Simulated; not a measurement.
in.yaml

```yaml
crystal:
  periodic: [false, false, false]
  atoms:
    - {symbol: Br, position_ang: [0.000000, 0.000000, 0.000000]}
    - {symbol: Be, position_ang: [0.000000, 0.000000, 4.106000]}
basis:
  gaussian: {orbitals: 6-31G}
total_charge: 1
correlation: {method: fci, electrons: outside_noble_gas}
```

```sh
$ dft run in.yaml --threads 1 --pin off --events-out ev --progress --plain --max-ram 2393MiB
```

Question: Roughly how long does this take on 1 thread of Arm Neoverse V2, shared host, and how much host memory?

Answer: 1.8 min wall and 1.8 GiB.

```
602 factors; integrals over basis functions are off by at most 9.3e-8 eV
mean field evaluation 1: about -70365.4402 eV, gradient 3.2e1 eV
mean field evaluation 2: about -70365.4489 eV, gradient 3.2e1 eV
mean field evaluation 4: about -70368.3248 eV, gradient 1.4e1 eV
mean field evaluation 8: about -70370.6915 eV, gradient 1.8e1 eV
mean field evaluation 16: about -70372.1254 eV, gradient 2.7e0 eV
mean field evaluation 32: about -70374.1747 eV, gradient 1.3e-6 eV
mean field evaluation 64: about -70370.4209 eV, gradient 9.7e0 eV
mean field evaluation 96: about -70374.1581 eV, gradient 8.5e-1 eV
mean field evaluation 128: about -70374.1708 eV, gradient 2.2e-1 eV
mean field evaluation 160: about -70373.8897 eV, gradient 5.3e0 eV
mean field evaluation 192: about -70372.6813 eV, gradient 1.0e1 eV
mean field evaluation 224: about -70365.5200 eV, gradient 2.8e1 eV
mean field -70374.17473424 eV, -2586.2032201544 hartree, gradient 1.1e-6 eV, S^2 0.000000; 16 other end points of the search recorded, 0 dependent functions left out; unrestricted orbitals would lower it
mean field evaluation 256: about -70377.1928 eV, gradient 4.8e-1 eV
determinant -70374.17473424 eV, -2586.2032201544 hartree, with singles and doubles -70377.35260099 eV, -2586.3200046033 hartree
determinant -70372.82411225 eV, -2586.1535857119 hartree, with singles and doubles -70376.55628195 eV, -2586.2907404185 hartree
determinant -70372.15595808 eV, -2586.1290314990 hartree, with no singles and doubles
unrestricted determinant -70377.33287793 eV, -2586.3192797943 hartree, S^2 1.0014
15 core orbitals not correlated: weight in the atoms' cores, before any rotation towards them, 1.000 or more for the frozen orbitals, at most 0.000 for the correlated occupied ones
reference -70374.17473424 eV, -2586.2032201544 hartree; 4, 4 occupied and 19, 19 virtual orbitals, 602 factors
state -70378.18149774 eV, -2586.3504659971 hartree
Total energy: -70378.18149774 eV, -2586.3504659971 hartree
```

Natural occupations: 1.9926 1.9898 1.9866 0.9995 0.9975 0.0110 0.0092 0.0059 0.0043 0.0012 0.0004 0.0003 0.0003 0.0003 0.0003 0.0003 0.0003 0.0002 0.0001 0.0000 0.0000 0.0000 0.0000.
